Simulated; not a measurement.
# One shape, several levels: triplet SF2

We compute a comparison of 6 runs (U-r2SCAN/STO-3G, USVWN5/STO-3G, RPA@PBE/STO-3G, UCCSDT(Q)/STO-3G, UCCSDTQ/STO-3G, UCCSD(T)/STO-3G) of triplet SF2. 

The calculation is run with an electronic-structure code.

33 further runs of the same task are left out: 8 that didn't finish, 25 set aside as unsound or not needed.

## (1) Starting point

SF2 has 3 atoms, charge 0, and is taken as a triplet. As SMILES of the parent species, `FSF`. The coordinates come from a GFN2-xTB relaxation. That shape belongs to the parent species and isn't relaxed for this state.

Bond lengths: F1–S2 1.632 Å, S2–F3 1.632 Å. Angles: F1–S2–F3 97.2°.

## (2) The energy at U-r2SCAN/STO-3G (run 1)

File molecule.yaml:

```yaml
basis:
  gaussian: {orbitals: STO-3G}
crystal:
  periodic: [false, false, false]
  atoms:
    - {symbol: F, position_ang: [0.454740, 1.131520, 0.375070]}
    - {symbol: S, position_ang: [-0.626960, 0.131720, -0.328340]}
    - {symbol: F, position_ang: [0.172220, -1.263230, -0.046730]}
total_charge: 0
magnetization: {spin_polarized: true, initial_magnetization: 2}
accuracy: high
hamiltonian: {xc: r2scan}
```

The run is started by

```console
$ dft run molecule.yaml --threads 1 --pin off --max-ram 2610MiB --events-out events.jsonl --progress --plain --runs-dir runs
```

Output:

```text
Warning: RAYON_NUM_THREADS=1 ignored (pool sized by the plan → 1); use --threads N
Functional definition: r2SCAN
  name "r2SCAN"
  parameter k0 = 0.174
  parameter k1 = 0.065
  parameter a1 = 4.9479
  exchange = r2scan_x(k0 = k0, k1 = k1, a1 = a1)
  correlation = r2scan_c
334 factors; integrals over basis functions are off by at most 3.5e-8 eV
mean field evaluation 1: about -16061.5657 eV, gradient 9.2e0 eV
mean field evaluation 2: about -16060.2165 eV, gradient 1.6e1 eV
mean field evaluation 4: about -16062.2227 eV, gradient 3.3e0 eV
mean field evaluation 8: about -16062.2754 eV, gradient 1.9e-2 eV
mean field evaluation 16: about -16062.2754 eV, gradient 4.2e-5 eV
mean field evaluation 32: about -16062.2881 eV, gradient 1.0e-1 eV
mean field -16062.27535679 eV, -590.2777319606 hartree, gradient 2.9e-8 eV, S^2 2.004057; 3 other end points of the search recorded, 0 dependent functions left out
reference -16062.27535703 eV, -590.2777319694 hartree; 18, 16 occupied and 1, 3 virtual orbitals, 334 factors
Total energy: -16062.27535703 eV, -590.2777319694 hartree
```

Wall time 14 s (1 thread of Arm Neoverse V1, shared host); peak memory 0.2 GiB.

## (3) The energy at USVWN5/STO-3G (run 2)

File job.yaml:

```yaml
crystal:
  periodic: [false, false, false]
  atoms:
    - symbol: F
      position_ang: [0.454740, 1.131520, 0.375070]
    - symbol: S
      position_ang: [-0.626960, 0.131720, -0.328340]
    - symbol: F
      position_ang: [0.172220, -1.263230, -0.046730]
basis:
  gaussian:
    orbitals: STO-3G
total_charge: 0
magnetization:
  spin_polarized: true
  initial_magnetization: 2
hamiltonian:
  xc: {name: SVWN5}
accuracy: high
```

The run is started by

```console
$ dft run job.yaml --threads 1 --pin off --max-ram 2610MiB --events-out events.jsonl --progress --plain --runs-dir runs
```

Output:

```text
Warning: RAYON_NUM_THREADS=1 ignored (pool sized by the plan → 1); use --threads N
Functional definition: SVWN5
  name "SVWN5"
  exchange = slater_x
  correlation = vwn5_c
334 factors; integrals over basis functions are off by at most 3.5e-8 eV
mean field evaluation 1: about -15989.9321 eV, gradient 8.2e0 eV
mean field evaluation 2: about -15988.6926 eV, gradient 1.5e1 eV
mean field evaluation 4: about -15989.5411 eV, gradient 1.1e1 eV
mean field evaluation 8: about -15990.5187 eV, gradient 7.6e-2 eV
mean field evaluation 16: about -15990.5187 eV, gradient 5.6e-5 eV
mean field evaluation 32: about -15990.5414 eV, gradient 1.3e-1 eV
mean field -15990.51874143 eV, -587.6407249846 hartree, gradient 2.9e-8 eV, S^2 2.000760; 3 other end points of the search recorded, 0 dependent functions left out
reference -15990.51874225 eV, -587.6407250148 hartree; 18, 16 occupied and 1, 3 virtual orbitals, 334 factors
Total energy: -15990.51874225 eV, -587.6407250148 hartree
```

Run time: 2.9 s. Hardware: 1 thread of Arm Neoverse V1, shared host; peak memory 0.1 GiB.

Runs 3 to 5 aren't shown in full; the table further down has their settings and results.

## (4) The energy at UCCSD(T)/STO-3G (run 6)

File run.yaml:

```yaml
crystal:
  periodic: [false, false, false]
  atoms:
    - symbol: F
      position_ang: [0.454740, 1.131520, 0.375070]
    - symbol: S
      position_ang: [-0.626960, 0.131720, -0.328340]
    - symbol: F
      position_ang: [0.172220, -1.263230, -0.046730]
basis:
  gaussian:
    orbitals: STO-3G
magnetization:
  spin_polarized: true
  initial_magnetization: 2
correlation:
  method: ccsd_t
  frozen_orbitals: {F: 1, S: 5}
accuracy: high
scf:
  omitted_lower_state_checks: [cluster_reference, increment]
```

The run is started by

```console
$ dft run run.yaml --threads 1 --pin off --max-ram 2610MiB --events-out events.jsonl --progress --plain --runs-dir runs
```

Output:

```text
Warning: RAYON_NUM_THREADS=1 ignored (pool sized by the plan → 1); use --threads N
[... 14 lines left out ...]
7 core orbitals not correlated: weight in the atoms' cores, before any rotation towards them, 1.000 or more for the frozen orbitals, at most 0.000 for the correlated occupied ones
[... 41 lines left out ...]
Total energy: -16029.58590828 eV, -589.0764168857 hartree
Checks for a lower state left out: cluster_reference, increment
```

Run time: 0.52 s. Hardware: 1 thread of Arm Neoverse V1, shared host.

## (5) All runs side by side

| run | level | frozen core orbitals | energy (Eh) | ⟨S²⟩ | wall time |
| --- | --- | --- | --- | --- | --- |
| 1 | U-r2SCAN/STO-3G | – | -590.277732 | 2.004 | 14 s |
| 2 | USVWN5/STO-3G | – | -587.640725 | 2.001 | 2.9 s |
| 3 | RPA@PBE/STO-3G | 7 | -589.144199 | 2.002 | 6 s |
| 4 | UCCSDT(Q)/STO-3G | 7 | -589.083549 | 2.031 | 1 s |
| 5 | UCCSDTQ/STO-3G | 7 | -589.082864 | 2.031 | 84 s |
| 6 | UCCSD(T)/STO-3G | 7 | -589.076417 | 2.031 | 0.52 s |

## (6) Outcome

| quantity | value |
| --- | --- |
| run 6: total energy | -589.07642 Eh |
| run 6: correlation energy (7 core orbitals frozen) | -83.3 mEh |
| run 6: (T) correction | -5.45 mEh |
| run 6: ⟨S²⟩ of the reference determinant | 2.031 |
| run 6: T1 diagnostic | 0.061 |

What this shows: Totals of different functionals can't be ranked against each other. In runs 1, 2, 3, 4, 5, 6 the basis is minimal, so the values are rough. All runs together took 1.8 min, the longest 84 s.
